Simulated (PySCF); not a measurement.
Gas-phase reaction: 4 C3H8 + 4 C2H2 (acetylene) → 5 C4H8 (1-butene)

Method: PySCF energies plus ideal-gas RRHO corrections (1 bar). 'Table' is the NASA 1993 thermochemical table (part measured, part estimated). S°(298 K) at PBE0/def2-TZVP differs from the NASA 1993 table for C4H8 (1-butene) (-15 J/mol/K); whether the harmonic model or the table's entry is off was not settled. † marks an energy on the PBE0/def2-TZVP geometry and frequencies; other levels use their own. All species are closed-shell singlets. B3LYP is the form with VWN-RPA correlation. The harmonic model lacks anharmonicity and excited electronic states, which grow with temperature; levels with a mode under 35 cm⁻¹ are left out. Internal rotation in C3H8, C4H8 (1-butene) is treated as a harmonic vibration of one conformer, which makes the entropy rough.

log10 K (1 bar standard state):

```
T (K)  table  B3LYP/def2-TZVP†  BLYP/def2-TZVP†  HF/def2-TZVP†  PBE/def2-SVP
-----  -----  ----------------  ---------------  -------------  ------------
500     33.6              28.3             23.8           24.8          41.4
600     24.8              19.9             16.1           17.0          30.8
800     13.8               9.3              6.5            7.1          17.6
1200     2.8              -1.1             -3.0           -2.6           4.5
2500    -8.4             -11.6            -12.5          -12.3          -8.6
```
Ten kJ in ΔG° is worth 1.04 decades in K at 500 K and 0.21 at 2500 K.
